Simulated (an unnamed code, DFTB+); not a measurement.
Elastic constant C66 (GPa) of solids drawn from the class of elemental solids other than molecular ones, at two levels: GFN1-xTB as cut by DFTB+ (DFTB+), and r²SCAN in the unnamed code (PAW).

```
solid   GFN1-xTB as cut by DFTB+  r²SCAN  shift (%)
------  ------------------------  ------  ---------
hcp Zr                      14.1    44.1       +213
hcp Be                      21.9     160       +631
hcp Tc                      58.7     136       +132
hcp Ru                       150     206        +37
hcp Re                      62.0     175       +182
hcp Os                       269     273       +1.5
```

The shifts run from +1.5 % to +631 %, with a median of +157 %.

Over all 6 rows r²SCAN is the larger in 6.

The unnamed code's runs of these crystals have no spin polarisation.

Spin–orbit coupling is left out, also for the solids with elements from indium on (hcp Re, hcp Os); its size isn't shown.

Each level is taken at its own relaxed cell. Caveats: codes differ in how they cut the long-range tail of xTB's charge interaction in a crystal, so the value belongs to this code (GFN1-xTB as cut by DFTB+: hcp Zr, hcp Be, hcp Tc, hcp Ru, hcp Re, hcp Os); the method was fitted mainly to molecules (GFN1-xTB as cut by DFTB+: hcp Zr, hcp Be, hcp Tc, hcp Ru, hcp Re, hcp Os); the relaxed volume lies over a fifth from the starting cell (GFN1-xTB as cut by DFTB+: hcp Zr, hcp Be). The unnamed code's density-functional and Hartree–Fock values are scalar-relativistic unless marked +SOC, with PAW data made under PBE.

The unnamed code is a first-principles code.
